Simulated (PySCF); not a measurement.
Gas-phase reaction: 2 CH3SiF3 + 2 C2H3 (vinyl) + H2 → 2 CH3SiH3 + 2 C2HF3

Method: PySCF energies plus ideal-gas RRHO corrections (1 bar). † marks an energy on the PBE0/def2-TZVP geometry and frequencies; other levels use their own. 6-31G* has spherical d functions here. Open shells (unrestricted): C2H3 (vinyl) (multiplicity 2); the rest are closed-shell singlets. B3LYP is the form with VWN-RPA correlation. The harmonic model lacks anharmonicity and excited electronic states, which grow with temperature; levels with a mode under 35 cm⁻¹ are left out. Internal rotation in CH3SiF3, CH3SiH3 is treated as a harmonic vibration of one conformer, which makes the entropy rough.

ΔH° and ΔS° at 298 K: B3LYP/6-31G* 750 kJ, -132 J/K; M06-2X/def2-TZVP† 884 kJ, -134 J/K; PBE/def2-SVP 592 kJ, -140 J/K; PBE/def2-TZVP† 759 kJ, -134 J/K; PBE0/def2-QZVP† 818 kJ, -134 J/K; PBE0/def2-TZVP 802 kJ, -134 J/K.

Question: With the heat capacities included, give log10 K (1 bar) at 600, 1000, 1400, 1800, 2500 K from B3LYP/6-31G*, M06-2X/def2-TZVP†, PBE/def2-SVP, PBE/def2-TZVP†, PBE0/def2-QZVP†, PBE0/def2-TZVP.

Answer: 
| T (K) | B3LYP/6-31G* | M06-2X/def2-TZVP† | PBE/def2-SVP | PBE/def2-TZVP† | PBE0/def2-QZVP† | PBE0/def2-TZVP |
|---|---|---|---|---|---|---|
| 600 | -72.5 | -84.2 | -59.1 | -73.3 | -78.5 | -77.1 |
| 1000 | -46.5 | -53.6 | -38.7 | -47.1 | -50.2 | -49.3 |
| 1400 | -35.4 | -40.5 | -29.9 | -35.8 | -38.0 | -37.4 |
| 1800 | -29.1 | -33.1 | -25.0 | -29.5 | -31.2 | -30.7 |
| 2500 | -22.9 | -25.8 | -20.0 | -23.2 | -24.5 | -24.1 |
